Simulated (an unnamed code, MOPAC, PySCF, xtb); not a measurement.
Dimer: C2H4 (SMILES C=C) (first 6 atoms) with C2H2 (SMILES C#C); geometry from B3LYP-D3(BJ)/def2-TZVP, rigid monomers moved along the line of their centres of mass till C2···H9 is 3.87 Å.
(charge 0, multiplicity 1):
```xyz
10

C     -0.38781    -0.56420    -0.41900
C      0.34346     0.54122    -0.43295
H      0.06642    -1.54772    -0.42256
H     -1.47053    -0.53077    -0.40563
H     -0.11075     1.52474    -0.43176
H      1.42618     0.50773    -0.44874
C      0.03975     0.01980     4.45489
C      0.05507     0.02807     5.65226
H      0.02718     0.01113     3.38963
H      0.06765     0.03677     6.71471
```

Counterpoise-corrected where a basis set is named; no monomer relaxation.

Frozen-core correlation. CBS(a, b) extrapolates the correlation energy as X⁻³ and adds the Hartree–Fock energy of set b. The state that AM1 reach isn't checked.

The values were computed with the unnamed code; MOPAC for AM1 (differences of heats of formation); PySCF for the dispersion terms; xtb for the GFN methods. Each number belongs to the level named beside it.

```
level                                                     interaction energy (kcal/mol)
--------------------------------------------------------  -----------------------------
AM1                                                                               -0.07
GFN2-xTB                                                                          -0.52
r2SCAN/def2-TZVPPD                                                                -0.50
B3LYP/def2-TZVPPD                                                                   ___
B3LYP-D3(BJ)/def2-TZVPPD                                                          -0.66
B3LYP-D4/def2-TZVPPD                                                              -0.62
MP2/aug-cc-pVDZ                                                                   -0.68
SCS-MP2/aug-cc-pVDZ                                                               -0.60
MP2/CBS(aug-cc-pVDZ, aug-cc-pVTZ) + ΔCCSD(T)/aug-cc-pVDZ                          -0.66
```

Complete the blanks.


- B3LYP/def2-TZVPPD, interaction energy (kcal/mol): -0.37
